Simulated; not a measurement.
Spectroscopic constants of BH, closed-shell singlet (the spin of the measured ground state).

D_e counts from the fitted minimum to each atom's lowest state at the same level, without counterpoise. The singlet is restricted.

Correlated levels freeze the cores. CBS: X⁻³ extrapolation of the correlation energy, Hartree–Fock from the larger set.

Programs: an electronic-structure code (Gaussian orbitals). Values without a source in brackets are computed.

| level | bond energy D_e (kcal/mol) |
|---|---|
| SVWN5/def2-TZVPP | 89.93 |
| PBE/def2-TZVPP | 81.20 |
| r2SCAN/def2-TZVPP | [?] |
| wB97M-V/def2-TZVPP | 85.45 |
| CCSD/aug-cc-pVTZ | 83.12 |
| CCSD(T)/aug-cc-pVQZ | 84.37 |
| CCSD(T)/aug-cc-pV5Z | 84.55 |
| CCSD(T)/CBS(def2-TZVPP, def2-QZVPP) | 84.78 |
| CCSD(T)/CBS(aug-cc-pVQZ, aug-cc-pV5Z) | 84.73 |

### Question
Some entries are withheld; supply them.

### Answer

- r2SCAN/def2-TZVPP, bond energy D_e (kcal/mol): 79.39

Doubts at one or more of the structures used: a restricted determinant that unrestricted orbitals would lower (CCSD/aug-cc-pVTZ, CCSD(T)/aug-cc-pVQZ, CCSD(T)/aug-cc-pV5Z, CCSD(T)/CBS(def2-TZVPP, def2-QZVPP), CCSD(T)/CBS(aug-cc-pVQZ, aug-cc-pV5Z)).

The program is a code for electronic structure.
